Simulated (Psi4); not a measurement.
**CH3OSi (SMILES O=C[SiH2]): UHF/STO-3G**

What is the vertical ionisation energy of CH3OSi at UHF/STO-3G? 

Program for the calculation: Psi4 1.11.

1 further run of the same task is left out (set aside as unsound or not needed).

## (1) The structure to begin with

CH3OSi has 6 atoms, charge 0, and is taken as a doublet. As SMILES, `O=C[SiH2]`. The coordinates come from a GFN2-xTB relaxation.

Bond lengths: O1–C2 1.230 Å, C2–Si3 1.846 Å, C2–H4 1.110 Å, Si3–H5 1.452 Å, Si3–H6 1.448 Å. Angles: O1–C2–Si3 124.1°, O1–C2–H4 119.3°, Si3–C2–H4 116.7°, C2–Si3–H5 118.9°, C2–Si3–H6 122.6°, H5–Si3–H6 118.6°.

## (2) Energy and forces at UHF/STO-3G

Input file ch3osi.xyz:

```xyz
6
CH3OSi
O     -0.405500    -1.673820     0.915670
C     -0.242670    -0.939410    -0.057320
Si     0.219510     0.844060     0.059210
H     -0.377500    -1.353030    -1.078150
H      0.382310     1.607150    -1.165410
H      0.423850     1.515060     1.325990
```

Input file run.py:

```python
import psi4

psi4.set_memory(1600000000)
psi4.set_num_threads(1)
psi4.core.set_output_file('ch3osi.out', False)

with open('ch3osi.xyz') as f:
    atoms = ''.join(f.readlines()[2:])
molecule = psi4.geometry('0 2\n' + atoms + 'symmetry c1')

psi4.set_options({
    'basis': 'STO-3G',
    'reference': 'uhf',
    'puream': True,
    'e_convergence': 1e-09,
    'd_convergence': 1e-08,
    'scf_type': 'pk',
    'maxiter': 200,
})

E, wfn = psi4.gradient('hf', molecule=molecule, return_wfn=True)
print('gradient / Eh bohr^-1')
print(E.np.round(6))
print(f'energy = {wfn.energy():.10f} Eh')
for k, v in sorted(psi4.core.scalar_variables().items()):
    print(f'{k:45s} {v:18.10f}')
```

The run is started by

```
python run.py
```

ch3osi.out:

```text
[...]
  Running in c1 symmetry.
[...]
  Nuclear repulsion =   89.590700312487598
[...]
  Multiplicity = 2
[...]
  Nalpha       = 16
  Nbeta        = 15
[...]
    Number of basis functions: 22
[...]
   @UHF iter   1:  -398.31795311211363   -2.07598e+00   1.84197e-02 DIIS/ADIIS
[...]
   @UHF iter  20:  -398.50432689507562   -1.25056e-12   3.37776e-09 DIIS
[...]
   @S^2 Observed:                1.081150464E+00
[...]
    Orbital Energies [Eh]
    ---------------------
    Alpha Occupied:
       1A    -67.912646     2A    -20.292117     3A    -11.045338
       4A     -5.916540     5A     -3.958329     6A     -3.938063
       7A     -3.937381     8A     -1.347087     9A     -0.774618
      10A     -0.657695    11A     -0.561095    12A     -0.514717
      13A     -0.497079    14A     -0.430258    15A     -0.311011
      16A     -0.209013
    Alpha Virtual:
      17A      0.335189    18A      0.399515    19A      0.576004
      20A      0.618950    21A      0.755622    22A      0.959150
[...]
  @UHF Final Energy:  -398.50432689507562
   => Energetics <=
    Nuclear Repulsion Energy =             89.5907003124875985
    One-Electron Energy =                -732.1318748308556223
    Two-Electron Energy =                 244.0368476232924309
    Total Energy =                       -398.5043268950756215
  UHF NO Occupations:
  HONO-2 :   14  A 1.9922801
  HONO-1 :   15  A 1.8336812
[...]
 Multipole Moments:
 ------------------------------------------------------------------------------------
     Multipole            Electronic (a.u.)      Nuclear  (a.u.)        Total (a.u.)
 ------------------------------------------------------------------------------------
 L = 1.  Multiply by 2.5417464519 to convert [e a0] to [Debye]
 Dipole X            :         -0.4144863            0.5406274            0.1261411
 Dipole Y            :         -1.7478130            2.2775816            0.5297686
 Dipole Z            :          1.1823971           -1.5614253           -0.3790282
 Magnitude           :                                                    0.6634973
[...]
  -Total Gradient:
     Atom            X                  Y                   Z
    ------   -----------------  -----------------  -----------------
       1        0.013933867447     0.062181517816    -0.075778133331
       2       -0.017134952780    -0.075156970856     0.076066507191
       3       -0.000878304428    -0.003573861994     0.006772033745
       4       -0.000810213306    -0.002365498087    -0.005239465288
       5        0.002169003374     0.009932822410    -0.016385241865
       6        0.002720599692     0.008981990714     0.014564299546
[...]
```

Standard output:

```text
gradient / Eh bohr^-1
[[ 0.013934  0.062182 -0.075778]
 [-0.017135 -0.075157  0.076067]
 [-0.000878 -0.003574  0.006772]
 [-0.00081  -0.002365 -0.005239]
 [ 0.002169  0.009933 -0.016385]
 [ 0.002721  0.008982  0.014564]]
energy = -398.5043268951 Eh
CURRENT ENERGY                                   -398.5043268951
CURRENT REFERENCE ENERGY                         -398.5043268951
DD SOLVATION ENERGY                                 0.0000000000
HF KINETIC ENERGY                                 393.9399205646
HF POTENTIAL ENERGY                              -792.4442474596
HF TOTAL ENERGY                                  -398.5043268951
HF VIRIAL RATIO                                     2.0115865544
NUCLEAR REPULSION ENERGY                           89.5907003125
ONE-ELECTRON ENERGY                              -732.1318748309
PCM POLARIZATION ENERGY                             0.0000000000
PE ENERGY                                           0.0000000000
SCF ITERATION ENERGY                             -398.5043268951
SCF ITERATIONS                                     20.0000000000
SCF TOTAL ENERGY                                 -398.5043268951
TWO-ELECTRON ENERGY                               244.0368476233
```

Run time: 1.4 s. Hardware: 1 thread of Intel Xeon 6975P-C (Granite Rapids), shared host; peak memory 0.18 GiB.

## (3) The singlet cation: the energy at HF/STO-3G

ch3osi.xyz is that of step 2.

Input file calc.py:

```python
import psi4

psi4.set_memory('1600 MB')
psi4.set_num_threads(1)
psi4.core.set_output_file('output.dat', False)

with open('ch3osi.xyz') as f:
    atoms = ''.join(f.readlines()[2:])
molecule = psi4.geometry('1 1\n' + atoms + 'symmetry c1')

psi4.set_options({
    'reference': 'rhf',
    'puream': True,
    'e_convergence': 1e-09,
    'd_convergence': 1e-08,
    'scf_type': 'pk',
})

E, wfn = psi4.energy("hf/STO-3G", molecule=molecule, return_wfn=True)
psi4.oeprop(wfn, "MULLIKEN_CHARGES", "QUADRUPOLE", "MAYER_INDICES", title="HF")
print('E =', round(E, 9))
for k, v in sorted(psi4.core.scalar_variables().items()):
    print(f'{k:45s} {v:18.10f}')
```

The run is started by

```
python calc.py
```

output.dat:

```text
[...]
  Running in c1 symmetry.
[...]
  Nuclear repulsion =   89.590700312487598
[...]
  Multiplicity = 1
[...]
  Nalpha       = 15
  Nbeta        = 15
[...]
    Number of basis functions: 22
[...]
   @RHF iter   1:  -398.12448267246725   -1.88251e+00   2.25275e-02 DIIS/ADIIS
[...]
   @RHF iter  12:  -398.31295306013089   -9.66338e-13   7.94359e-09 DIIS
[...]
    Orbital Energies [Eh]
    ---------------------
    Doubly Occupied:
       1A    -68.379147     2A    -20.596730     3A    -11.340427
       4A     -6.352302     5A     -4.375435     6A     -4.375374
       7A     -4.375161     8A     -1.572090     9A     -1.059361
      10A     -0.927449    11A     -0.825682    12A     -0.769556
      13A     -0.735357    14A     -0.672147    15A     -0.573301
[...]
  @RHF Final Energy:  -398.31295306013089
   => Energetics <=
    Nuclear Repulsion Energy =             89.5907003124875985
    One-Electron Energy =                -721.9482690459954028
    Two-Electron Energy =                 234.0446156733769385
    Total Energy =                       -398.3129530601308943
[...]
 Multipole Moments:
 ------------------------------------------------------------------------------------
     Multipole            Electronic (a.u.)      Nuclear  (a.u.)        Total (a.u.)
 ------------------------------------------------------------------------------------
 L = 1.  Multiply by 2.5417464519 to convert [e a0] to [Debye]
 Dipole X            :         -0.0791144            0.5406274            0.4615130
 Dipole Y            :         -0.4152066            2.2775816            1.8623751
 Dipole Z            :          0.8722135           -1.5614253           -0.6892118
 Magnitude           :                                                    2.0387369
 L = 2.  Multiply by 1.3450342976 to convert [e a0^2] to [Debye ang]
 Quadrupole XX       :        -23.0597355            9.8847133          -13.1750222
 Quadrupole XY       :        -38.6998599           39.1380089            0.4381490
[...]
  Mulliken Charges: (a.u.)
   Center  Symbol    Alpha    Beta     Spin     Total
       1     O     4.02952  4.02952  0.00000 -0.05903
       2     C     3.02555  3.02555  0.00000 -0.05109
       3    SI     6.49594  6.49594  0.00000  1.00811
       4     H     0.43993  0.43993  0.00000  0.12014
       5     H     0.50576  0.50576  0.00000 -0.01153
       6     H     0.50330  0.50330  0.00000 -0.00661
   Total alpha = 15.00000, Total beta = 15.00000, Total charge =  1.00000
  Mayer Bond Indices:
[...]
```

On the terminal:

```text
E = -398.31295306
CURRENT ENERGY                                   -398.3129530601
CURRENT REFERENCE ENERGY                         -398.3129530601
DD SOLVATION ENERGY                                 0.0000000000
HF KINETIC ENERGY                                 392.2700870076
HF POTENTIAL ENERGY                              -790.5830400677
HF TOTAL ENERGY                                  -398.3129530601
HF VIRIAL RATIO                                     2.0154048607
NUCLEAR REPULSION ENERGY                           89.5907003125
ONE-ELECTRON ENERGY                              -721.9482690460
PCM POLARIZATION ENERGY                             0.0000000000
PE ENERGY                                           0.0000000000
SCF ITERATION ENERGY                             -398.3129530601
SCF ITERATIONS                                     12.0000000000
SCF TOTAL ENERGY                                 -398.3129530601
TWO-ELECTRON ENERGY                               234.0446156734
```

It took 1.2 s on 1 thread of Intel Xeon 6975P-C (Granite Rapids), shared host; peak memory 0.18 GiB.

## (4) Outcome

Level: UHF/STO-3G.

| quantity | value |
| --- | --- |
| doublet CH3OSi: total energy | -398.50433 Eh |
| doublet CH3OSi: dipole moment | 1.69 D |
| doublet CH3OSi: HOMO energy (highest over α and β) | -5.69 eV |
| doublet CH3OSi: LUMO energy (lowest over α and β) | 7.28 eV |
| doublet CH3OSi: ⟨S²⟩ | 1.081 |
| doublet CH3OSi: largest force on an atom | 5.569 eV/Å |
| singlet cation: total energy | -398.31295 Eh |
| singlet cation: HOMO energy | -15.60 eV |
| singlet cation: LUMO energy | -4.05 eV |
| singlet cation: HOMO–LUMO gap | 11.55 eV |
| vertical ionisation energy (to the singlet cation) | 5.208 eV |

**Reading.** The vertical ionisation energy comes to 5.21 eV (502 kJ/mol). The largest force (doublet CH3OSi) is 5.57 eV/Å: the shape isn't a stationary point for this species at this level. Only the singlet of the ionised species was computed; a triplet could lie lower. In a minimal basis such a difference can be off by several eV, whatever the method. ⟨S²⟩ (doublet CH3OSi) is 1.08 where a pure doublet has 0.75: the reference is spin-contaminated.
